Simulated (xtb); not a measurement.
C3H8, charge -1, doublet, at the geometry of the source list (a state made from the parent by changing its charge; the spin is typed, not shown lowest), atoms displaced at random by about 0.05 Å a coordinate. Base run: GFN1-xTB run with xtb 6.7.1.

The xtb input:
```
$ xtb mol.xyz --gfn 1 --chrg -1 --uhf 1 --opt --json

# file mol.xyz
11

C      1.08249921     0.55087815    -0.26042981
C      0.19091207    -0.67268447    -0.09320504
C     -1.18312354    -0.04337012     0.32302781
H      2.12864822     0.11329030    -0.70888024
H      0.79672126     1.25893768    -1.13698312
H      1.28859730     1.10067766     0.55488433
H      0.56400895    -1.32536211     0.69496311
H      0.02585637    -1.19114523    -0.88875037
H     -1.89876168    -0.86606347     0.57086433
H     -1.11128553     0.58485789     1.24985816
H     -1.62284038     0.58558611    -0.37731557
```

Variants of this job, named by their change:

```csv
change,ΔE vs base (kcal/mol),optimiser steps
base,0.000,7
opt level = loose,0.001,6
alpb = methanol,-52.16,7
alpb = chcl3,-49.01,7
opt level = extreme,-0.001,12
engine = inertial,0.005,-
opt level = lax,0.001,6
engine = lbfgs,0.000,-
opt level = crude,0.084,4
opt level = vtight,-0.001,11
```
